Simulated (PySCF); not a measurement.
Order these species by their calculated properties.

Each SMILES stands for a single optimised conformer of the isolated species, non-relativistic unless stated. Electronic properties by PySCF.

Dipoles, sizes and rotational constants follow the conformer. The torsions of the flexible species, by atom-mapped SMILES:
- `[CH3:1][SiH2:2][GeH2:3][GeH2:4][F:5]`: C1–Si2–Ge3–Ge4 56°, Si2–Ge3–Ge4–F5 -17°
- `[NH2:1][SiH:2]([NH2:3])[CH2:4][SiH3:5]`: N1–Si2–C4–Si5 49°, H–N1–Si2–N3 -51°, H–N1–Si2–N3 160°, H–N3–Si2–N1 152°, H–N3–Si2–N1 -56°
- `[N:1]#[C:2][CH2:3][CH2:4][C:5]#[N:6]`: C2–C3–C4–C5 180°
- `[CH2:1]=[CH:2][CH2:3][GaH2:4]`: C1–C2–C3–Ga4 104°
- `[CH:1]#[C:2][C:3]1([c:4]2[cH:5][cH+:6]2)[CH2:7][CH2:8]1`: C2–C3–C4–C5 0°

Question: Rank by electronic spatial extent ⟨r²⟩ about the centre of nuclear charge, lowest first (PBE0/def2-SVPD at PBE0-D3(BJ)/def2-SVP geometries).
A. `C1=CN=CC=N1`
B. `C=[C](C)[GaH2]`
C. `C#CC1(C2=C[CH+]2)CC1`
D. `C=C[CH2][GaH2]`
E. `N#CCCC#N`
F. `C[SiH2][GeH2][GeH2][F]`
G. `N[SiH](N)C[SiH3]`

Answer: A (410 bohr²), B (566 bohr²), D (653 bohr²), E (751 bohr²), G (856 bohr²), C (905 bohr²), F (1496 bohr²).

By how much do the two ends of that ranking differ?

By 1086 bohr², between `C[SiH2][GeH2][GeH2][F]` and `c1cnccn1`.

Question: Rank by lowest singlet excitation, highest first (TDDFT PBE0/def2-SVPD at PBE0-D3(BJ)/def2-SVP geometries).
A. `C=[C](C)[GaH2]`
B. `N#CCCC#N`
C. `[GeH2]([GeH2][F])[SiH2]C`
D. `FP(F)F`

Answer: D (8.05 eV), B (7.58 eV), C (5.92 eV), A (4.66 eV).

Question: Rank by HOMO energy, lowest first (PBE0/def2-SVPD at PBE0-D3(BJ)/def2-SVP geometries).
A. `C#CC1(c2c[cH+]2)CC1`
B. `C=C[CH2][GaH2]`
C. `[SiH3]C[SiH](N)N`
D. `C1=CN=CC=N1`

Answer: A (-11.60 eV), D (-7.33 eV), C (-7.20 eV), B (-6.74 eV).

Question: Rank by lowest triplet excitation (Tamm–Dancoff), lowest first (TDA PBE0/def2-SVPD at PBE0-D3(BJ)/def2-SVP geometries).
A. `C(#N)CCC#N`
B. `FP(F)F`
C. `C=C[CH2][GaH2]`
D. `c1cnccn1`

Answer: D (3.24 eV), C (3.72 eV), B (5.78 eV), A (6.18 eV).

Question: Rank by vertical ionisation energy, highest first (ΔSCF PBE0/def2-SVPD at PBE0-D3(BJ)/def2-SVP geometries).
A. `FP(F)F`
B. `C#CC1(c2c[cH+]2)CC1`
C. `c1cnccn1`
D. `C=[C](C)[GaH2]`
E. `N#CCCC#N`

Answer: B (13.65 eV), A (12.32 eV), E (11.96 eV), D (9.64 eV), C (9.50 eV).

By how much do the two ends of that ranking differ?

By 4.15 eV, between `C#CC1(c2c[cH+]2)CC1` and `c1cnccn1`.

Question: Rank by static isotropic polarisability, lowest first (PBE0/def2-SVPD at PBE0-D3(BJ)/def2-SVP geometries).
A. `[GaH2][CH2]C=C`
B. `c1cnccn1`
C. `N#CCCC#N`
D. `C[SiH2][GeH2][GeH2][F]`
E. `FP(F)F`
F. `C#CC1(c2c[cH+]2)CC1`

Answer: E (25.9 au), C (54.4 au), B (56.9 au), A (70.4 au), F (80.5 au), D (108.8 au).

Timing: 8 timed runs behind this (TDDFT PBE0/def2-SVPD; inputs of 4 to 15 atoms) took 5.9 s to 3.1 min of wall time each (median 59 s), on one thread (processor not recorded).
